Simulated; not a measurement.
## Nudged elastic band run: BClH4S

The input (input.yaml):

```yaml
crystal:
  periodic: [false, false, false]
  atoms:
    - { symbol: B, position_ang: [0.027926, -0.104388, 0.115336] }
    - { symbol: Cl, position_ang: [-0.611301, 0.556689, 1.711924] }
    - { symbol: H, position_ang: [1.208604, 0.119217, -0.093277] }
    - { symbol: H, position_ang: [-0.73073, 0.024742, -0.830847] }
    - { symbol: S, position_ang: [0.081452, -2.151391, 0.239412] }
    - { symbol: H, position_ang: [-1.163758, -2.393354, 0.761409] }
    - { symbol: H, position_ang: [0.670007, -2.300414, 1.469444] }
basis:
  gaussian: { orbitals: cc-pVDZ }
hamiltonian:
  xc: pbe
neb:
  order_check: false
  images: 7
  f_tol: 0.5
  max_iterations: 60
  final_atoms:
    - { symbol: B, position_ang: [0.19364681, -0.5161309, -0.74727898] }
    - { symbol: Cl, position_ang: [-0.21205674, -0.32636363, 3.54851203] }
    - { symbol: H, position_ang: [1.25778911, 0.05733813, -0.78051305] }
    - { symbol: H, position_ang: [-0.79993117, -0.12477973, -1.31379095] }
    - { symbol: S, position_ang: [0.18025621, -2.0333332, 0.21007218] }
    - { symbol: H, position_ang: [-1.13748447, -2.3783759, 0.05774515] }
    - { symbol: H, position_ang: [-1.975e-05, -0.92725376, 2.39865462] }
  initial_path:
    images:
      - { positions_ang: [[0.027926, -0.104388, 0.115336], [-0.611301, 0.556689, 1.711924], [1.208604, 0.119217, -0.093277], [-0.73073, 0.024742, -0.830847], [0.081452, -2.151391, 0.239412], [-1.163758, -2.393354, 0.761409], [0.670007, -2.300414, 1.469444]] }
      - { positions_ang: [[0.0451042, -0.08536722, 0.07991273], [-0.46493791, 0.43257093, 1.8285604], [1.19528536, 0.05665444, -0.20991125], [-0.77207176, 0.02524599, -0.79316389], [0.05758725, -2.13258898, 0.36504319], [-1.06892968, -2.50995762, 0.53967971], [0.49016253, -2.03545654, 1.56328011]] }
      - { positions_ang: [[0.06228241, -0.06634645, 0.04448946], [-0.31857481, 0.30845286, 1.9451968], [1.18196673, -0.00590812, -0.32654549], [-0.81341353, 0.02574998, -0.75548078], [0.03372249, -2.11378696, 0.49067437], [-0.97410135, -2.62656124, 0.31795042], [0.31031806, -1.77049908, 1.65711621]] }
      - { positions_ang: [[0.07946061, -0.04732567, 0.00906619], [-0.17221172, 0.18433479, 2.06183321], [1.16864809, -0.06847067, -0.44317974], [-0.85475529, 0.02625397, -0.71779767], [0.00985774, -2.09498493, 0.61630556], [-0.87927303, -2.74316486, 0.09622113], [0.13047359, -1.50554163, 1.75095232]] }
      - { positions_ang: [[0.09663882, -0.02830489, -0.02635708], [-0.02584862, 0.06021672, 2.17846961], [1.15532946, -0.13103323, -0.55981399], [-0.89609705, 0.02675796, -0.68011456], [-0.01400702, -2.07618291, 0.74193675], [-0.7844447, -2.85976848, -0.12550815], [-0.04937088, -1.24058417, 1.84478843]] }
      - { positions_ang: [[0.12089081, -0.1502614, -0.20658756], [-0.07240065, -0.03642836, 2.52098021], [1.18094437, -0.08394039, -0.61498875], [-0.87205558, -0.01112646, -0.83853365], [0.03455879, -2.06547048, 0.60897061], [-0.87270464, -2.73942034, -0.07969483], [-0.0370331, -1.16225157, 1.98325497]] }
      - { positions_ang: [[0.14514281, -0.2722179, -0.38681803], [-0.11895268, -0.13307345, 2.86349082], [1.20655928, -0.03684755, -0.67016352], [-0.84801411, -0.04901089, -0.99695275], [0.0831246, -2.05475806, 0.47600447], [-0.96096459, -2.61907219, -0.0338815], [-0.02469532, -1.08391897, 2.12172152]] }
      - { positions_ang: [[0.16939481, -0.3941744, -0.5670485], [-0.16550471, -0.22971854, 3.20600142], [1.2321742, 0.01024529, -0.72533829], [-0.82397264, -0.08689531, -1.15537185], [0.1316904, -2.04404563, 0.34303832], [-1.04922453, -2.49872405, 0.01193182], [-0.01235753, -1.00558636, 2.26018807]] }
      - { positions_ang: [[0.19364681, -0.5161309, -0.74727898], [-0.21205674, -0.32636363, 3.54851203], [1.25778911, 0.05733813, -0.78051305], [-0.79993117, -0.12477973, -1.31379095], [0.18025621, -2.0333332, 0.21007218], [-1.13748447, -2.3783759, 0.05774515], [-1.975e-05, -0.92725376, 2.39865462]] }
```

Run as:

```bash
$ dft run input.yaml --threads 1 --pin off --max-ram 2048MiB --backend cpu --events-out ev --progress --plain --runs-dir out
```

Output, in part (warnings, iteration lines, the closing report on the highest movable image, with atoms numbered from 0):

```
NEB end point (image 0): max|allowed force component| = 4.956e-3 eV/Å (the criterion of neb.relax_end_points is 1.000e-1)
NEB end point (image 8): max|allowed force component| = 2.055e-2 eV/Å (the criterion of neb.relax_end_points is 1.000e-1)
NEB iter   1: max|band force component| = 9.786e0 eV/Å  barrier→ = 3.2035 eV  barrier← = 2.8977 eV  Δτ_max = 0.2000 Å  (220 SCF iters)
NEB iter   2: max|band force component| = 4.417e0 eV/Å  barrier→ = 1.4113 eV  barrier← = 1.1055 eV  Δτ_max = 0.2000 Å  (216 SCF iters)
NEB iter   3: max|band force component| = 1.677e0 eV/Å  barrier→ = 0.9493 eV  barrier← = 0.6435 eV  Δτ_max = 0.1978 Å  (209 SCF iters)
NEB iter   4: max|band force component| = 9.137e-1 eV/Å  barrier→ = 0.8373 eV  barrier← = 0.5315 eV  Δτ_max = 0.1987 Å  (200 SCF iters)
NEB iter   5: max|band force component| = 1.460e0 eV/Å  barrier→ = 0.7040 eV  barrier← = 0.3981 eV  Δτ_max = 0.0978 Å  (195 SCF iters)
NEB iter   6: max|band force component| = 3.535e-1 eV/Å  barrier→ = 0.6476 eV  barrier← = 0.3417 eV  CI = image 4  Δτ_max = 0.0000 Å  (371 SCF iters)
Total energy: -24088.44769963 eV, -885.2341252252 hartree
Atom 0 at     0.181464    -0.459081    -0.111720 Å, force    -0.331433    -0.114294     0.117727 eV/Å
Atom 1 at    -0.134413     0.249903     2.098417 Å, force    -0.064375    -0.221323    -0.014880 eV/Å
Atom 2 at     1.213035     0.128580    -0.319010 Å, force     0.113080    -0.195265    -0.016848 eV/Å
Atom 3 at    -0.892097    -0.124932    -0.556753 Å, force     0.101077     0.057511    -0.088755 eV/Å
Atom 4 at     0.258867    -2.319310     0.371197 Å, force     0.140515     0.197162    -0.259089 eV/Å
Atom 5 at    -1.061999    -2.572019     0.128942 Å, force    -0.013034    -0.034871     0.038652 eV/Å
Atom 6 at    -0.082657    -1.152041     1.762328 Å, force     0.054170     0.311079     0.223192 eV/Å
Dipole moment:    -0.170604    -0.263907    -0.048851 e Å
```

It converged. The threshold of 0.5 eV/Å is loose, so the images may lie well off the minimum-energy path. The order of the stationary point at the top wasn't checked. The orbitals stay closed-shell, which can raise the energy where a bond breaks towards radicals; this wasn't checked here.

Final band (atoms are numbered from 1 in the order of the input):

```json
{"image": "0", "path coordinate (Å)": "0.00", "energy (eV)": "0.00", "B1–Cl2 (Å)": "1.84", "S5–H7 (Å)": "1.37", "Cl2–H7 (Å)": "3.14"}
{"image": "1", "path coordinate (Å)": "0.58", "energy (eV)": "0.05", "B1–Cl2 (Å)": "1.85", "S5–H7 (Å)": "1.37", "Cl2–H7 (Å)": "2.87"}
{"image": "2", "path coordinate (Å)": "1.16", "energy (eV)": "0.13", "B1–Cl2 (Å)": "1.86", "S5–H7 (Å)": "1.38", "Cl2–H7 (Å)": "2.60"}
{"image": "3", "path coordinate (Å)": "1.74", "energy (eV)": "0.37", "B1–Cl2 (Å)": "1.95", "S5–H7 (Å)": "1.44", "Cl2–H7 (Å)": "1.95"}
{"image": "4", "path coordinate (Å)": "2.32", "energy (eV)": "0.65", "B1–Cl2 (Å)": "2.34", "S5–H7 (Å)": "1.85", "Cl2–H7 (Å)": "1.44"}
{"image": "5", "path coordinate (Å)": "2.90", "energy (eV)": "0.40", "B1–Cl2 (Å)": "2.93", "S5–H7 (Å)": "2.27", "Cl2–H7 (Å)": "1.34"}
{"image": "6", "path coordinate (Å)": "3.47", "energy (eV)": "0.32", "B1–Cl2 (Å)": "3.47", "S5–H7 (Å)": "2.53", "Cl2–H7 (Å)": "1.32"}
{"image": "7", "path coordinate (Å)": "4.05", "energy (eV)": "0.31", "B1–Cl2 (Å)": "3.93", "S5–H7 (Å)": "2.52", "Cl2–H7 (Å)": "1.31"}
{"image": "8", "path coordinate (Å)": "4.62", "energy (eV)": "0.31", "B1–Cl2 (Å)": "4.32", "S5–H7 (Å)": "2.46", "Cl2–H7 (Å)": "1.31"}
```

Run time: 80 s on 1 thread of Arm Neoverse V2, on a shared host, peak memory 0.11 GiB.
